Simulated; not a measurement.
Input for the program: U-r2SCAN/cc-pVTZ on B2, 2S+1 = 3, a point of a bond scan (R = 1.568 Å).

Input:
```yaml
crystal:
  periodic: [false, false, false]
  atoms:
    - {symbol: B, position_ang: [-0.00000000, -0.00000000, -0.78400271]}
    - {symbol: B, position_ang: [0.00000000, 0.00000000, 0.78400271]}
basis:
  gaussian:
    orbitals: cc-pVTZ
hamiltonian:
  xc: {name: r2SCAN}
magnetization: {spin_polarized: true, initial_magnetization: 2}
```

The head of its log:

```
WARN dft: RAYON_NUM_THREADS=1 ignored (pool sized by the plan → 1); use --threads N
Functional definition: r2SCAN
integrals: 0.01 GiB planned
424 factors; their error is unknown
mean field: 0.13 GiB planned
mean field evaluation 1: about -1343.0524 eV, gradient 1.0e1 eV
mean field evaluation 2: about -1343.3214 eV, gradient 7.9e0 eV
```

Predict the final total energy.

-49.4020 hartree. Its determinant has ⟨S²⟩ = 2.73, a mixture of spin states.
